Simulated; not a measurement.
Job for the program: U-CCSD(T)/6-31G on HCl, a point of a bond scan (R = 1.282 Å).

Input:
```yaml
crystal:
  periodic: [false, false, false]
  atoms:
    - {symbol: Cl, position_ang: [-0.00000000, -0.00000000, -0.07122300]}
    - {symbol: H, position_ang: [0.00000000, 0.00000000, 1.21079104]}
basis:
  gaussian:
    orbitals: 6-31G
correlation: {method: ccsd_t, electrons: outside_noble_gas}
scf: {omitted_lower_state_checks: [cluster_reference]}
magnetization: {spin_polarized: true, initial_magnetization: 0}
```

Output:

```
WARN dft: RAYON_NUM_THREADS=1 ignored (pool sized by the plan → 1); use --threads N
Functional definition: HF
these checks for a lower state are left out or cut short: cluster_reference
integrals: 0.00 GiB planned
172 factors; integrals over basis functions are off by at most 3.3e-4 eV
mean field: 0.04 GiB planned
mean field evaluation 1: about -12517.7715 eV, gradient 7.7e0 eV
mean field evaluation 2: about -12517.7714 eV, gradient 7.7e0 eV
mean field evaluation 4: about -12518.2454 eV, gradient 3.3e-1 eV
mean field evaluation 8: about -12518.2464 eV, gradient 3.3e-7 eV
mean field -12518.24635651 eV, -460.0370684297 hartree, gradient 9.4e-6 eV, S^2 0.000000; 0 other end points of the search recorded, 0 dependent functions left out
5 core orbitals not correlated
reference -12518.24635651 eV, -460.0370684297 hartree; 4, 4 occupied and 6, 6 virtual orbitals, 172 factors
second order -1.30871745 eV of doubles, -0.00000000 eV of singles
coupled cluster: 0.04 GiB planned
cycle   1  -1.49447051 eV  change   -1.9e-1 eV  update   3.2e-2
cycle   2  -1.56465719 eV  change   -7.0e-2 eV  update   1.1e-2
cycle   3  -1.56926734 eV  change   -4.6e-3 eV  update   1.8e-3
cycle   4  -1.56939073 eV  change   -1.2e-4 eV  update   2.3e-4
cycle   5  -1.56937324 eV  change    1.7e-5 eV  update   5.6e-5
cycle   6  -1.56936294 eV  change    1.0e-5 eV  update   7.6e-6
cycle   7  -1.56936397 eV  change   -1.0e-6 eV  update   1.2e-6
perturbative correction -0.01205031 eV, -0.0004428407 hartree
Total energy: -12519.82777080 eV, -460.0951843327 hartree
Checks for a lower state left out: cluster_reference
```

Self-consistency was reached.

Cost: around 0.5 core-seconds (rough).
